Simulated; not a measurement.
Molecule: Si₄H₁₀, charge 0, multiplicity 1. SMILES: [SiH3][SiH2][SiH2][SiH3]
Geometry from a B3LYP-D3(BJ)/def2-TZVP optimisation:
```
Si
H 1 1.4857
H 1 1.4859 2 108.16
Si 1 2.3441 2 110.11 3 119.19
H 4 1.4830 1 109.43 2 -174.89
H 4 1.4831 5 108.75 1 -122.06
H 4 1.4833 5 108.43 6 -118.08
Si 1 2.3445 2 110.79 3 -119.53
H 8 1.4857 1 110.79 2 63.77
H 8 1.4859 9 108.16 1 119.53
Si 8 2.3441 9 110.11 10 119.19
H 11 1.4830 8 109.43 9 -174.89
H 11 1.4831 12 108.75 5 -177.95
H 11 1.4833 12 108.43 13 -118.08
```


Property: enthalpy of formation at 298 K (from the atomisation energy, B3LYP-D3(BJ)/def2-TZVP harmonic zero-point and thermal terms from the program, and the atoms' enthalpies of formation in the G2/97 table, which holds older values for B and Si; no spin-orbit terms, and no core term in the frozen-core levels), in kJ/mol. Correlated levels leave the core frozen unless marked. UHF or UKS for open shells. Spin-orbit coupling is left out. Non-relativistic unless marked X2C. The coupled-cluster limit lacks core correlation, which all-electron functionals hold. CBS(X,Y): correlation extrapolated as X^-3; Hartree-Fock from the larger set.

| level | program | enthalpy of formation at 298 K (kJ/mol) |
|---|---|---|
| HF/aug-cc-pV(D+d)Z | unnamed code | 1088.1 |
| PBE0/def2-TZVPD | unnamed code | 205.1 |
| CAM-B3LYP-D4/def2-TZVPD | unnamed code + dftd4 | 116.6 |
| B2GP-PLYP/def2-TZVPD | unnamed code | 217.0 |
| MP2/aug-cc-pV(T+d)Z | unnamed code | 267.6 |

### Question
Predict the CCSD(T)/CBS(cc-pV(T+d)Z,cc-pV(Q+d)Z) result.

### Answer
106.4 kJ/mol
